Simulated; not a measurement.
A made-up structure of C$_{3}$H$_{4}$N (charge +1), singlet:

```tsv
atom	x (Å)	y (Å)	z (Å)
C1	0.7863	1.9582	-0.7279
C2	0.6085	0.8123	-0.2804
N3	-0.5439	-1.1331	0.4145
C4	0.5844	-0.3410	0.1821
H5	0.8962	2.9530	-1.1198
H6	-0.3673	-2.0180	-0.0612
H7	-1.4469	-0.7209	0.1799
H8	-0.4776	-1.4367	1.3861
```

It is relaxed with PBE-D4/def2-SVP and then PBE0-D4/def2-TZVP. Atoms count as bonded within 1.22 times the sum of their covalent radii (H–H: 0.88 Å). The end point is not checked to be a true minimum.

Q: Does its bonding change? (Judge from chemistry; the calculation decides.)

A: The calculation gives: No: no bond forms or breaks.

Where it ends: The first stage lowers the energy by 0.57 eV in 7 steps. It ends as C₃H₄N ([CH][C][C][NH3]), total charge +1:
```json
{"atom": "C1", "x (Å)": "0.7261", "y (Å)": "1.9439", "z (Å)": "-0.7266"}
{"atom": "C2", "x (Å)": "0.6515", "y (Å)": "0.8085", "z (Å)": "-0.2756"}
{"atom": "N3", "x (Å)": "-0.5146", "y (Å)": "-1.1282", "z (Å)": "0.4146"}
{"atom": "C4", "x (Å)": "0.7909", "y (Å)": "-0.4348", "z (Å)": "0.2354"}
{"atom": "H5", "x (Å)": "0.7914", "y (Å)": "2.9384", "z (Å)": "-1.1217"}
{"atom": "H6", "x (Å)": "-0.4580", "y (Å)": "-2.0142", "z (Å)": "-0.1032"}
{"atom": "H7", "x (Å)": "-1.3749", "y (Å)": "-0.6307", "z (Å)": "0.1490"}
{"atom": "H8", "x (Å)": "-0.5728", "y (Å)": "-1.4090", "z (Å)": "1.4016"}
```

Labels in which every atom is bracketed show which atoms are joined, not bond orders.

For scale, one of the runs: PBE0-D4/def2-TZVP relaxation, 148 basis functions, launched by `dft run in.yaml --threads 2 --pin off --events-out ev --progress --plain --max-ram 4352MiB`. The run took about 21 s on 2 CPU threads of an Arm Neoverse V2 (shared host).
